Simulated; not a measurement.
in.yaml

```yaml
crystal:
  periodic: [false, false, false]
  atoms:
    - {symbol: Cu, position_ang: [0.000000, 0.015641, 0.350073]}
    - {symbol: N, position_ang: [0.000000, -0.131422, -1.458118]}
    - {symbol: H, position_ang: [0.000000, 0.840171, -1.807978]}
basis:
  gaussian: {orbitals: def2-SVP}
magnetization: {spin_polarized: false, initial_magnetization: 3}
correlation: {method: ccsdt_q, electrons: outside_noble_gas}
```

```sh
$ dft run in.yaml --threads 1 --pin off --events-out ev --progress --plain --max-ram 2393MiB
```

Output:

```
941 factors; integrals over basis functions are off by at most 2.4e-7 eV
mean field evaluation 1: about -46080.0878 eV, gradient 4.5e1 eV
mean field evaluation 2: about -46080.2514 eV, gradient 4.5e1 eV
mean field evaluation 4: about -46083.0147 eV, gradient 2.0e1 eV
mean field evaluation 8: about -46083.9157 eV, gradient 8.7e-1 eV
mean field evaluation 16: about -46083.9320 eV, gradient 2.2e-6 eV
mean field evaluation 32: about -46084.8922 eV, gradient 3.3e-2 eV
mean field evaluation 64: about -46083.9319 eV, gradient 8.7e-2 eV
mean field evaluation 96: about -46084.2958 eV, gradient 1.3e-4 eV
mean field evaluation 128: about -46084.8922 eV, gradient 1.0e-3 eV
mean field evaluation 160: about -46084.7567 eV, gradient 5.6e-1 eV
...
mean field -46084.89218430 eV, -1693.5885503110 hartree, gradient 5.6e-6 eV, S^2 3.750000; 26 other end points of the search recorded, 0 dependent functions left out
...
determinant -46084.89218430 eV, -1693.5885503110 hartree, with singles and doubles -46095.08533294 eV, -1693.9631416144 hartree
determinant -46084.50660945 eV, -1693.5743806967 hartree, with singles and doubles -46094.45292021 eV, -1693.9399008755 hartree
determinant -46084.29576958 eV, -1693.5666324744 hartree, with singles and doubles -46094.01845794 eV, -1693.9239346815 hartree
determinant -46084.18283809 eV, -1693.5624823187 hartree, with singles and doubles -46094.00785141 eV, -1693.9235448988 hartree
determinant -46084.18224398 eV, -1693.5624604858 hartree, with singles and doubles -46094.00658102 eV, -1693.9234982125 hartree
determinant -46083.93203534 eV, -1693.5532654878 hartree, with singles and doubles -46095.25802446 eV, -1693.9694879110 hartree
determinant -46083.79949392 eV, -1693.5483946802 hartree, with singles and doubles -46093.56751848 eV, -1693.9073629618 hartree
determinant -46083.79457478 eV, -1693.5482139053 hartree, with singles and doubles -46094.73604726 eV, -1693.9503056025 hartree
determinant -46083.75520316 eV, -1693.5467670251 hartree, with singles and doubles -46095.36499051 eV, -1693.9734188406 hartree
determinant -46083.36613404 eV, -1693.5324689986 hartree, with singles and doubles -46092.93589269 eV, -1693.8841511424 hartree
determinant -46083.23164550 eV, -1693.5275266359 hartree, with singles and doubles -46092.88342305 eV, -1693.8822229184 hartree
determinant -46083.22734596 eV, -1693.5273686307 hartree, with singles and doubles -46092.87517178 eV, -1693.8819196901 hartree
determinant -46084.89218430 eV, -1693.5885503110 hartree, with singles and doubles -46095.34570496 eV, -1693.9727101097 hartree
determinant -46083.93203534 eV, -1693.5532654878 hartree, with singles and doubles -46095.35526273 eV, -1693.9730613515 hartree
determinant -46083.75520316 eV, -1693.5467670251 hartree, with singles and doubles -46095.37922226 eV, -1693.9739418479 hartree
...
10 core orbitals not correlated: weight in the atoms' cores, before any rotation towards them, 1.000 or more for the frozen orbitals, at most 0.000 for the correlated occupied ones
reference -46083.75520316 eV, -1693.5467670251 hartree; 10, 7 occupied and 30, 33 virtual orbitals, 941 factors
second order -11.95031505 eV of doubles, -0.19576980 eV of singles
...
cycle  29  -12.18665197 eV  change    1.6e-5 eV  update   1.1e-5
cycle  30  -12.18668120 eV  change   -2.9e-5 eV  update   8.8e-6
cycle  31  -12.18668421 eV  change   -3.0e-6 eV  update   6.1e-6
cycle  32  -12.18668195 eV  change    2.3e-6 eV  update   4.7e-6
cycle  33  -12.18668684 eV  change   -4.9e-6 eV  update   3.7e-6
cycle  34  -12.18668852 eV  change   -1.7e-6 eV  update   2.7e-6
cycle  35  -12.18668680 eV  change    1.7e-6 eV  update   2.2e-6
cycle  36  -12.18668684 eV  change   -3.4e-8 eV  update   1.7e-6
cycle  37  -12.18668439 eV  change    2.4e-6 eV  update   1.2e-6
cycle  38  -12.18668320 eV  change    1.2e-6 eV  update   6.9e-7
perturbative correction 0.08624310 eV, 0.0031693756 hartree
Total energy: -46095.85564326 eV, -1693.9914499965 hartree
```

The determinant lies 1.14 eV above the lowest one of its kind in the log. The T1 diagnostic is 0.048.

Ran on 1 thread of Arm Neoverse V1, shared host: 2.8 min wall, 1.2 GiB peak host memory.
